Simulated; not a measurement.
Energy of B (space group No. 221) less that of α-phase B, by level of theory

No measured value is used here. The B of space group No. 221 is a hypothetical simple-cubic crystal with one atom per cell.

### Question
Put these levels in order of the energy of B (space group No. 221) less that of α-phase B that they give for B, smallest first: PBE, PBE-D3(BJ), PBEsol, r²SCAN.

### Answer
PBEsol (1058 meV/atom), PBE-D3(BJ) (1077 meV/atom), PBE (1095 meV/atom), r²SCAN (1208 meV/atom)

Each level is taken at its own relaxed cell. The program's density-functional and Hartree–Fock values are scalar-relativistic unless marked +SOC, with PAW data made under PBE.
